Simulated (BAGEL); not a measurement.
# UHF/def2-TZVPPD (density fitting with qzvpp-jkfit) run of BH2O (SMILES B[O])

What is the vertical doublet–quartet gap of BH2O at UHF/def2-TZVPPD (density fitting with qzvpp-jkfit)? 

Program for the calculation: BAGEL 1.2.2.

20 further runs of the same task are left out: 2 that didn't finish, 18 set aside as unsound or not needed.

## (1) The molecule

The species is BH2O (4 atoms), meant as a doublet with charge 0. SMILES: `B[O]`. The shape is that of a PBE0-D4/def2-TZVP optimisation.

Bond lengths: B1–O2 1.281 Å, B1–H3 1.211 Å, B1–H4 1.211 Å. Angles: O2–B1–H3 119.9°, O2–B1–H4 119.9°, H3–B1–H4 120.2°.

## (2) A single-point energy at UHF/def2-TZVPPD (density fitting with qzvpp-jkfit)

Input file input.json:

```json
{ "bagel": [

{
  "title": "molecule",
  "basis": "def2-tzvppd.json",
  "df_basis": "qzvpp-jkfit",
  "angstrom": true,
  "geometry": [
    { "atom": "B", "xyz": [      -0.001100,      -0.010300,      -0.015100 ] },
    { "atom": "O", "xyz": [       1.025300,      -0.340800,       0.676900 ] },
    { "atom": "H", "xyz": [      -1.052600,      -0.587700,       0.151600 ] },
    { "atom": "H", "xyz": [       0.083900,       0.878500,      -0.833600 ] }
  ]
},

{ "title": "uhf", "nopen": 1 },

{ "title": "print", "file": "orbitals.molden", "orbitals": true }

]}
```

The basis set def2-TZVPPD is read from a file made from the Basis Set Exchange's data (not shown).

Launch:

```bash
$ BAGEL_NUM_THREADS=1 BAGEL input.json > input.out
```

Standard output:

```text
* using 1 threads per process

  ===============================================================
  ===============================================================

  *** Geometry ***

  { "atom" : "B", "xyz" : [     -0.002079,     -0.019464,     -0.028535 ] },
  { "atom" : "O", "xyz" : [      1.937536,     -0.644019,      1.279156 ] },
  { "atom" : "H", "xyz" : [     -1.989126,     -1.110592,      0.286482 ] },
  { "atom" : "H", "xyz" : [      0.158548,      1.660124,     -1.575276 ] },

  Number of auxiliary basis functions:      188

  Since a DF basis is specified, we compute 2- and 3-index integrals:
    o Being stored without compression. Storage requirement is 0.019 GB

  Number of basis functions:      111
  Number of electrons      :       15

    * METHOD: MOLECULE                             0.05

  *** Open-shell HF ***

  === Nuclear Repulsion ===
    25.0661859151

      * DIIS with orbital gradients will be used.

  === UHF iteration (def2-tzvppd.json) ===
      0       -100.24165159          0.07089188           0.02
      1       -100.15749389          0.09158293           0.02
      2       -100.21017875          0.07681639           0.02
      3       -100.70358808          0.00856993           0.02
      4       -100.72400660          0.00514381           0.02
      5       -100.73628230          0.00333908           0.02
      6       -100.74320929          0.00136627           0.02
      7       -100.74346501          0.00074543           0.02
      8       -100.74368689          0.00005840           0.02
      9       -100.74370965          0.00002405           0.02
     10       -100.74371544          0.00001281           0.02
     11       -100.74371589          0.00000152           0.02
     12       -100.74371593          0.00000081           0.03
     13       -100.74371595          0.00000043           0.03
     14       -100.74371595          0.00000021           0.02
     15       -100.74371595          0.00000007           0.02
     16       -100.74371595          0.00000004           0.03
     17       -100.74371595          0.00000002           0.02
     18       -100.74371595          0.00000001           0.02
    * SCF iteration converged.

    * S^2 (UHF) is 0.7682

    * Permanent dipole moment:
           (    0.313760,    -0.100949,     0.211458) a.u.

    * METHOD: UHF                                  0.51

    * METHOD: PRINT                                0.01

  ===============================================================
```

Wall time 0.88 s (1 thread of Intel Xeon 6975P-C (Granite Rapids), shared host); peak memory 0.078 GiB.

## (3) The quartet

Input file calc.json:

```json
{ "bagel" : [

{
  "title" : "molecule",
  "basis" : "def2-tzvppd.json",
  "df_basis" : "qzvpp-jkfit",
  "angstrom" : "true",
  "geometry" : [
    { "atom" : "B", "xyz" : [   -0.001100,   -0.010300,   -0.015100 ] },
    { "atom" : "O", "xyz" : [    1.025300,   -0.340800,    0.676900 ] },
    { "atom" : "H", "xyz" : [   -1.052600,   -0.587700,    0.151600 ] },
    { "atom" : "H", "xyz" : [    0.083900,    0.878500,   -0.833600 ] }
  ]
},
{
  "title" : "uhf",
  "nopen" : 3
},
{
  "title" : "print",
  "file" : "orbitals.molden",
  "orbitals" : "true"
}

]}
```

The basis set def2-TZVPPD is read from a file made from the Basis Set Exchange's data (not shown).

Launch:

```bash
$ BAGEL_NUM_THREADS=1 BAGEL calc.json > calc.out
```

Standard output:

```text
* using 1 threads per process

  ===============================================================
  ===============================================================

  *** Geometry ***

  { "atom" : "B", "xyz" : [     -0.002079,     -0.019464,     -0.028535 ] },
  { "atom" : "O", "xyz" : [      1.937536,     -0.644019,      1.279156 ] },
  { "atom" : "H", "xyz" : [     -1.989126,     -1.110592,      0.286482 ] },
  { "atom" : "H", "xyz" : [      0.158548,      1.660124,     -1.575276 ] },

  Number of auxiliary basis functions:      188

  Since a DF basis is specified, we compute 2- and 3-index integrals:
    o Being stored without compression. Storage requirement is 0.019 GB

  Number of basis functions:      111
  Number of electrons      :       15

    * METHOD: MOLECULE                             0.05

  *** Open-shell HF ***

  === Nuclear Repulsion ===
    25.0661859151

      * DIIS with orbital gradients will be used.

  === UHF iteration (def2-tzvppd.json) ===
      0       -100.10279183          0.05368799           0.03
      1       -100.11925446          0.05903224           0.03
      2       -100.12883170          0.05684388           0.03
      3       -100.41055416          0.00395317           0.03
      4       -100.41980236          0.00302209           0.02
      5       -100.42606870          0.00211673           0.02
      6       -100.43087400          0.00061939           0.03
      7       -100.43119060          0.00054130           0.02
      8       -100.43138051          0.00014991           0.02
      9       -100.43140724          0.00007810           0.03
     10       -100.43141339          0.00005961           0.03
     11       -100.43141790          0.00004510           0.03
     12       -100.43142120          0.00002923           0.03
     13       -100.43142308          0.00001221           0.03
     14       -100.43142324          0.00000838           0.03
     15       -100.43142331          0.00000563           0.02
     16       -100.43142334          0.00000560           0.02
     17       -100.43142335          0.00000567           0.02
     18       -100.43142331          0.00000513           0.02
     19       -100.43142328          0.00000474           0.02
     20       -100.43142327          0.00000451           0.03
     21       -100.43142326          0.00000423           0.02
     22       -100.43142326          0.00000414           0.03
     23       -100.43142326          0.00000416           0.03
     24       -100.43142326          0.00000410           0.02
     25       -100.43142326          0.00000404           0.03
     26       -100.43142327          0.00000407           0.03
     27       -100.43142325          0.00000392           0.03
     28       -100.43142321          0.00000323           0.03
     29       -100.43142320          0.00000263           0.04
     30       -100.43142320          0.00000262           0.03
     31       -100.43142320          0.00000263           0.03
     32       -100.43142320          0.00000249           0.03
     33       -100.43142320          0.00000215           0.03
     34       -100.43142319          0.00000176           0.04
     35       -100.43142320          0.00000160           0.04
     36       -100.43142320          0.00000149           0.03
     37       -100.43142320          0.00000148           0.03
     38       -100.43142320          0.00000148           0.03
     39       -100.43142320          0.00000150           0.03
     40       -100.43142320          0.00000150           0.03
     41       -100.43142320          0.00000147           0.04
     42       -100.43142320          0.00000093           0.03
     43       -100.43142320          0.00000092           0.03
     44       -100.43142320          0.00000095           0.03
     45       -100.43142319          0.00000086           0.03
     46       -100.43142319          0.00000040           0.03
     47       -100.43142319          0.00000027           0.03
     48       -100.43142319          0.00000018           0.03
     49       -100.43142319          0.00000012           0.03
     50       -100.43142319          0.00000010           0.03
     51       -100.43142319          0.00000010           0.03
     52       -100.43142319          0.00000010           0.03
     53       -100.43142319          0.00000010           0.03
     54       -100.43142319          0.00000008           0.03
     55       -100.43142319          0.00000005           0.03
     56       -100.43142319          0.00000003           0.02
     57       -100.43142319          0.00000001           0.02
     58       -100.43142319          0.00000001           0.03
    * SCF iteration converged.

    * S^2 (UHF) is 3.7888

    * Permanent dipole moment:
           (   -0.481606,     0.155331,    -0.324938) a.u.

    * METHOD: UHF                                  1.76

    * METHOD: PRINT                                0.01

  ===============================================================
```

It took 2.2 s on 1 thread of Intel Xeon 6975P-C (Granite Rapids), shared host; peak memory 0.078 GiB.

## (4) What came out

At UHF/def2-TZVPPD (density fitting with qzvpp-jkfit):

| quantity | value |
| --- | --- |
| doublet: total energy | -100.74372 Eh |
| doublet: dipole moment | 1.00 D |
| doublet: ⟨S²⟩ | 0.768 |
| quartet: total energy | -100.43142 Eh |
| quartet: dipole moment | 1.53 D |
| quartet: ⟨S²⟩ | 3.789 |
| vertical energy of the quartet above the doublet | 8.498 eV |

**Reading.** At this shape the quartet lies 8.50 eV (196 kcal/mol) above the doublet.
